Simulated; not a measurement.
The same path of CH7NSi (10 atoms, charge 0, multiplicity 1) was run twice with different band settings. Lost on the way: Si1–C2, Si1–H6. Made: C2–H6.

These are results of RKS PBE-D4/def2-SVP, not measurements.

Relaxed end points:

```xyz
10
Properties=species:S:1:pos:R:3
Si 0.374 0.063 -0.047
C 0.791 0.040 1.802
H -0.123 -0.064 2.422
H 1.460 -0.814 2.038
H 1.310 0.972 2.110
H 1.661 0.189 -0.821
N -0.676 1.342 -0.616
H -1.655 1.336 -0.314
H -0.320 2.303 -0.605
H -0.305 -1.238 -0.392
```

```xyz
10
Properties=species:S:1:pos:R:3
Si -0.046 0.118 -1.349
C 1.327 -0.135 1.884
H 0.503 -0.862 2.019
H 2.025 -0.199 2.740
H 0.908 0.886 1.813
H 1.874 -0.369 0.949
N -0.861 1.529 -0.750
H -1.664 1.555 -0.115
H -0.557 2.473 -1.007
H -0.990 -0.868 -0.607
```

Common settings: movable images 7; climbing image yes; spring 5.0 eV/Å²; optimiser quadratic models (default); start path through a guess of the saddle point; iteration limit 60; end points relaxed.

| run | force threshold |
| --- | --- |
| 1 | 0.05 eV/Å |
| 2 | 0.5 eV/Å |

(1) What does each run give, and how far can it be trusted?

Results:

(1) Run 1: converged after 39 iterations, highest image 2.798 eV above the first end. Beside the main top the profile has a ripple of under 15 meV (maxima at images 1, 4), which may be a very shallow well or noise. Neighbouring images differ by up to 2.6 eV, so the band resolves the path poorly. A vibrational analysis at the climbing image gives one clearly imaginary mode, 1117i cm⁻¹: a first-order saddle point.
Run 2: converged after 8 iterations, highest image 2.864 eV above the first end. The threshold of 0.5 eV/Å is loose, so the images may lie well off the minimum-energy path. Neighbouring images differ by up to 1.3 eV, so the band resolves the path poorly. The order of the point at the top wasn't checked.
The orbitals stay closed-shell, which can raise the energy where a bond breaks towards radicals; this wasn't checked here.

Wall times: PBE-D4/def2-SVP relaxation (2 runs, 10 atoms), 35 to 49 s each; PBE-D4/def2-SVP vibrational analysis, 81 s; PBE-D4/def2-SVP path search (2 runs, 10 atoms), 2.2 to 9.4 min each. They ran on one thread of Arm Neoverse V1. Launch command: `dft run input.yaml --threads 1 --pin off --max-ram 2048MiB --backend cpu --events-out ev --progress --plain --runs-dir out`. This isn't a like-for-like benchmark. The hosts were shared with other jobs. The program was a development build.
